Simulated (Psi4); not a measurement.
# MP2/cc-pVDZ run of C2H6S2 (1,2-ethanedithiol)

Aim: the energy change on altering one bond length of C2H6S2 (1,2-ethanedithiol) at MP2/cc-pVDZ, from 2 runs. 

The calculation is run with Psi4 1.11.

2 further runs of the same task are left out: 2 set aside as unsound or not needed. Runs told in other sessions of the task aren't counted.

### 1 The structure to begin with

C2H6S2 has 10 atoms, charge 0, and is taken as a singlet. SMILES: `SCCS`. The coordinates come from a PBE0-D4/def2-TZVP relaxation. This is one conformer, not always the lowest.

Bond lengths: S1–C2 1.813 Å, C2–C3 1.514 Å, C3–S4 1.813 Å, S1–H5 1.343 Å, C2–H6 1.093 Å, C2–H7 1.090 Å, C3–H8 1.090 Å, C3–H9 1.093 Å, S4–H10 1.343 Å. Some angles: S1–C2–C3 113.1°, C2–C3–S4 113.1°, S1–C2–H6 104.6°, S1–C2–H7 110.2°, C3–C2–H6 110.4°, C3–C2–H7 111.0°, C2–S1–H5 96.8°, C2–C3–H8 111.0°, C2–C3–H9 110.4°, S4–C3–H8 110.2°.

### 2 A single-point energy at MP2/cc-pVDZ

The input, job.py:

```python
import psi4

psi4.set_memory('2200 MB')
psi4.set_num_threads(1)
psi4.set_output_file('c2h6s2.out', False)

molecule = psi4.geometry("""
0 1
S      1.845640    -1.009210     0.713940
C      0.362480    -0.615570    -0.250950
C     -0.362480     0.615570     0.250950
S     -1.845640     1.009210    -0.713940
H      2.563000     0.065170     0.347500
H     -0.272900    -1.498880    -0.152200
H      0.615020    -0.517720    -1.307180
H     -0.615020     0.517720     1.307180
H      0.272900     1.498880     0.152200
H     -2.563000    -0.065170    -0.347500
symmetry c1
""")

psi4.set_options({
    'basis': 'cc-pVDZ',
    'puream': True,
    'e_convergence': 1e-09,
    'd_convergence': 1e-08,
    'scf_type': 'pk',
    'num_frozen_docc': 12,
    'mp2_type': 'conv',
})

result = psi4.energy('mp2', molecule=molecule)
print('E =', round(result, 9))
```

Run with:

```
$ python job.py
```

c2h6s2.out:

```text
[...]
  Running in c1 symmetry.
[...]
  Nuclear repulsion =  202.750623496784669
[...]
  Multiplicity = 1
[...]
  Nalpha       = 25
  Nbeta        = 25
[...]
    Number of basis functions: 94
[...]
   @RHF iter   1:  -874.21480799673907   -2.68497e-01   3.23499e-03 DIIS/ADIIS
[...]
   @RHF iter  11:  -874.29307961177767   -3.63798e-12   3.13464e-09 DIIS
[...]
    Orbital Energies [Eh]
    ---------------------
    Doubly Occupied:
       1A    -91.954224     2A    -91.954224     3A    -11.276055
       4A    -11.275426     5A     -8.957533     6A     -8.957528
       7A     -6.639589     8A     -6.639589     9A     -6.638104
      10A     -6.638103    11A     -6.635790    12A     -6.635790
      13A     -1.105204    14A     -1.007576    15A     -0.893699
      16A     -0.823422    17A     -0.664125    18A     -0.590226
      19A     -0.567138    20A     -0.557226    21A     -0.502987
      22A     -0.486191    23A     -0.440816    24A     -0.367123
      25A     -0.356642
[...]
  @RHF Final Energy:  -874.29307961177767
   => Energetics <=
    Nuclear Repulsion Energy =            202.7506234967846694
    One-Electron Energy =               -1608.9587456744582141
    Two-Electron Energy =                 531.9150425658957602
    Total Energy =                       -874.2930796117776708
[...]
 Multipole Moments:
 ------------------------------------------------------------------------------------
     Multipole            Electronic (a.u.)      Nuclear  (a.u.)        Total (a.u.)
 ------------------------------------------------------------------------------------
 L = 1.  Multiply by 2.5417464519 to convert [e a0] to [Debye]
 Dipole X            :          0.0000000            0.0000000            0.0000000
 Dipole Y            :         -0.0000000           -0.0000000           -0.0000000
 Dipole Z            :          0.0000000            0.0000000            0.0000000
 Magnitude           :                                                    0.0000000
[...]
	SCS-MP2 Total Energy (a.u.)        :  -874.84783656705565
	SOS-MP2 Total Energy (a.u.)        :  -874.80347209750801
	SCSN-MP2 Total Energy (a.u.)       :  -874.52732401098967
[...]
	SOS-PI-MP2 Total Energy (a.u.)     :  -874.88853751179636
[...]
	MP2 Total Energy (a.u.)            :  -874.85150009186282
[...]
```

On the terminal:

```text
E = -874.851500092
```

It took 49 s on 1 thread of Intel Xeon Platinum 8259CL at 2.50GHz (Skylake/Cascade Lake), shared host; peak memory 0.54 GiB.

### 3 The distorted shape

The input, c2h6s2.xyz:

```xyz
10
C2H6S2
S      1.630417    -1.331547     0.823880
C      0.147257    -0.937907    -0.141010
C     -0.577703     0.293233     0.360890
S     -2.060863     0.686873    -0.604000
H      2.563000     0.065170     0.347500
H     -0.488123    -1.821217    -0.042260
H      0.399797    -0.840057    -1.197240
H     -0.830243     0.195383     1.417120
H      0.057677     1.176543     0.262140
H     -2.778223    -0.387507    -0.237560
```

The input, run_ase.py:

```python
import numpy as np
from ase.calculators.psi4 import Psi4
from ase.io import read

mol = read('c2h6s2.xyz')
calc = Psi4(atoms=mol, method='mp2', basis='cc-pVDZ', memory='2200MB', num_threads=1, charge=0, multiplicity=1, label='psi4-calc')
calc.psi4.set_options({'puream': True, 'e_convergence': 1e-09, 'd_convergence': 1e-08, 'scf_type': 'pk', 'num_frozen_docc': 12, 'mp2_type': 'conv'})
mol.calc = calc

print(f'energy: {mol.get_potential_energy():.6f} eV')
```

Run with:

```
$ python run_ase.py
```

psi4-calc.dat:

```text
[...]
  Running in c1 symmetry.
[...]
  Nuclear repulsion =  201.002992186767017
[...]
  Multiplicity = 1
[...]
  Nalpha       = 25
  Nbeta        = 25
[...]
    Number of basis functions: 94
[...]
   @RHF iter   1:  -874.15394337677583   -4.31304e-01   3.35863e-03 ADIIS/DIIS
[...]
   @RHF iter  12:  -874.24540128541821   -7.04858e-12   6.13982e-09 DIIS
[...]
    Orbital Energies [Eh]
    ---------------------
    Doubly Occupied:
       1A    -91.979695     2A    -91.954767     3A    -11.278663
       4A    -11.276088     5A     -8.977104     6A     -8.958073
       7A     -6.658539     8A     -6.657267     9A     -6.654942
      10A     -6.640127    11A     -6.638641    12A     -6.636330
      13A     -1.104209    14A     -0.999766    15A     -0.878917
      16A     -0.814569    17A     -0.662690    18A     -0.585490
      19A     -0.561309    20A     -0.546939    21A     -0.498126
      22A     -0.461093    23A     -0.435614    24A     -0.368903
      25A     -0.358164
[...]
  @RHF Final Energy:  -874.24540128541821
   => Energetics <=
    Nuclear Repulsion Energy =            201.0029921867670168
    One-Electron Energy =               -1605.3247426208124580
    Two-Electron Energy =                 530.0763491486272869
    Total Energy =                       -874.2454012854182110
[...]
 Multipole Moments:
 ------------------------------------------------------------------------------------
     Multipole            Electronic (a.u.)      Nuclear  (a.u.)        Total (a.u.)
 ------------------------------------------------------------------------------------
 L = 1.  Multiply by 2.5417464519 to convert [e a0] to [Debye]
 Dipole X            :         -0.2796981            0.1886626           -0.0910356
 Dipole Y            :         -0.3569041            0.2825578           -0.0743463
 Dipole Z            :          0.1054845           -0.0963724            0.0091121
 Magnitude           :                                                    0.1178893
[...]
	SCS-MP2 Total Energy (a.u.)        :  -874.80601416483955
	SOS-MP2 Total Energy (a.u.)        :  -874.80470480399083
	SCSN-MP2 Total Energy (a.u.)       :  -874.47947798593509
[...]
	SOS-PI-MP2 Total Energy (a.u.)     :  -874.84772815157328
[...]
	MP2 Total Energy (a.u.)            :  -874.80863288653700
[...]
```

On the terminal:

```text
energy: -23804.755407 eV
```

Wall time 39 s (1 thread of Intel Xeon Platinum 8259CL at 2.50GHz (Skylake/Cascade Lake), shared host); peak memory 0.54 GiB.

### 4 Results

Level: MP2/cc-pVDZ, 12 core orbitals frozen.

```
                                                         quantity          value
                                        first shape: total energy  -874.85150 Eh
                 first shape: HOMO energy (Hartree–Fock orbitals)       -9.70 eV
                 first shape: LUMO energy (Hartree–Fock orbitals)        3.91 eV
               first shape: HOMO–LUMO gap (Hartree–Fock orbitals)       13.61 eV
        first shape: correlation energy (12 core orbitals frozen)     -558.4 mEh
                                    distorted shape: total energy  -874.80863 Eh
             distorted shape: HOMO energy (Hartree–Fock orbitals)       -9.75 eV
             distorted shape: LUMO energy (Hartree–Fock orbitals)        2.14 eV
           distorted shape: HOMO–LUMO gap (Hartree–Fock orbitals)       11.88 eV
    distorted shape: correlation energy (12 core orbitals frozen)     -563.2 mEh
energy change with the S1–H5 bond stretched from 1.343 to 1.746 Å       1.166 eV
```

What this shows: With the S1–H5 bond stretched from 1.343 to 1.746 Å the energy rises by 1.17 eV (113 kJ/mol). The first shape isn't relaxed at this level, so the change isn't measured from a minimum.
